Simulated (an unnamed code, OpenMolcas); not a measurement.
**A small benchmark: atomisation enthalpy at 298 K**

6 molecules; the atomisation enthalpy at 298 K in kJ/mol, computed less measured. Shapes, held fixed at every level: PBE0-D4/def2-TZVP. Flexible molecules stand in one conformer, not always the lowest. Thermal terms are harmonic and unscaled (PBE0-D4/def2-TZVP); the spin-orbit lowering of the free atoms is taken from their spectra. Programs: unnamed code, OpenMolcas 26.06. A level may come from different programs for different species; with the same settings they agree closely. Measured values: Active Thermochemical Tables, CRC Handbook of Chemistry and Physics.

Levels: A = HF/STO-3G; B = HF/6-31G* (spherical functions); C = B3LYP/6-31G* (spherical functions); D = CCSD/6-31G* (spherical functions).

```csv
molecule,from tabulated heats,A,B,C,D
C3H6O2 (SMILES COC(C)=O),4370,-927,-1310,-19,-436
"C2H8N2 (1,1-dimethylhydrazine)",4038,-756,-1344,-12,-505
C4H8 (1-butene),4612,-343,-1172,-16,-431
C4H9Cl (1-chlorobutane),5105,-301,-1311,-30,-486
C4H11N (tert-butylamine),5859,-575,-1623,-42,-609
C6H10 (SMILES CC1CC=CC1),6467,-478,-1659,-29,-578
```

(1) Sum up the errors.

Answers

(1) 
```tsv
level	kind	mean error	mean absolute error	worst case
HF/STO-3G	Hartree–Fock	-563.3	563.3	C3H6O2
HF/6-31G* (spherical functions)	Hartree–Fock	-1403.2	1403.2	C6H10
B3LYP/6-31G* (spherical functions)	global hybrid	-24.7	24.7	C4H11N
CCSD/6-31G* (spherical functions)	coupled cluster or CI	-507.5	507.5	C4H11N
```

On this set B3LYP/6-31G* (spherical functions) has the smallest mean absolute error and HF/6-31G* (spherical functions) the largest. HF/STO-3G is too low in 6 of 6; HF/6-31G* (spherical functions) is too low in 6 of 6; B3LYP/6-31G* (spherical functions) is too low in 6 of 6; CCSD/6-31G* (spherical functions) is too low in 6 of 6. The heats of C4H9Cl (1-chlorobutane) come from older tables and can be uncertain by 10 kJ/mol or more. Heats of the atoms come from ATcT where it has them. The levels differ in basis as well as in method. The tabulated value of C6H10 is in doubt (older tables, estimates, or at odds with other calculations) and kept here. Over the 5 molecules whose values aren't doubted the mean absolute errors are A 580.4; B 1352.0; C 23.8; D 493.4. A functional in a double-zeta set wins here by errors that cancel. Hartree–Fock lacks correlation and underbinds. Correlated wave functions converge slowly with the basis. CCSD also lacks the triples, which bind further. The set is small.

Timing: PBE0-D4/def2-TZVP vibrational analysis in the unnamed code (5 runs, 11 to 16 atoms), 90 s to 5.1 min each on 2 to 4 threads, plus one NVIDIA H100 GPU for one of the runs. The times give a sense of scale. Some hosts and some GPUs were shared with other jobs. The unnamed code was a development build.
